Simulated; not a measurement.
Trimethylsilane. Total charge 0; spin multiplicity 1.

Z-matrix (Å, degrees):
```
C
Si 1 1.874
H 1 1.093 2 111.1
H 1 1.093 2 111.2 3 120.1
H 1 1.094 2 110.9 3 -119.9
C 2 1.874 1 110.3 3 -178.9
C 2 1.874 1 110.3 3 58.9
H 2 1.494 1 108.6 3 -60.0
H 6 1.093 2 111.1 1 179.0
H 6 1.094 2 110.9 1 -61.1
H 6 1.093 2 111.1 1 58.9
H 7 1.093 2 111.2 1 -58.8
H 7 1.094 2 110.9 1 61.1
H 7 1.093 2 111.1 1 -178.9
```

(1) List the harmonic frequencies (cm⁻¹, unscaled) at PBE0-D4/def2-TZVP. (An estimate is asked.)

(2) Is this a minimum?

(3) Give the ideal-gas thermochemistry at 298.15 K and 1 bar (rigid rotor, harmonic oscillator; point group C3v, symmetry number 3).

(4) And at 400, 500, 600, 800 and 1000 K?

Results:

(1) The program gave: 148, 165, 165, 202, 202, 240, 612, 612, 626, 674, 716, 716, 847, 847, 867, 912, 912, 1272, 1272, 1281, 1442, 1446, 1446, 1456, 1456, 1464, 2177, 3045, 3045, 3045, 3126, 3126, 3128, 3131, 3132, 3132.

(2) Yes, all 36 modes are real.

(3) Zero-point energy 311.5 kJ/mol; H(298) − E = 333.7 kJ/mol; entropy 331.4 J/(mol·K), of which translation 162.6, rotation 98.4, vibration 70.5; G(298) − E = 234.9 kJ/mol.

(4) 
| T (K) | H − E (kJ/mol) | S (J/mol/K) | G − E (kJ/mol) |
| --- | --- | --- | --- |
| 400 | 347.1 | 370.1 | 199.1 |
| 500 | 362.9 | 405.1 | 160.3 |
| 600 | 380.7 | 437.5 | 118.2 |
| 800 | 421.4 | 495.9 | 24.7 |
| 1000 | 467.4 | 547.1 | -79.7 |

Wall times of runs on this molecule (14 atoms): PBE0-D4/def2-TZVP relaxation, 29 s; PBE0-D4/def2-TZVP vibrational analysis, 4.1 min. They ran on 4 threads (processor not recorded). The program was a development build.
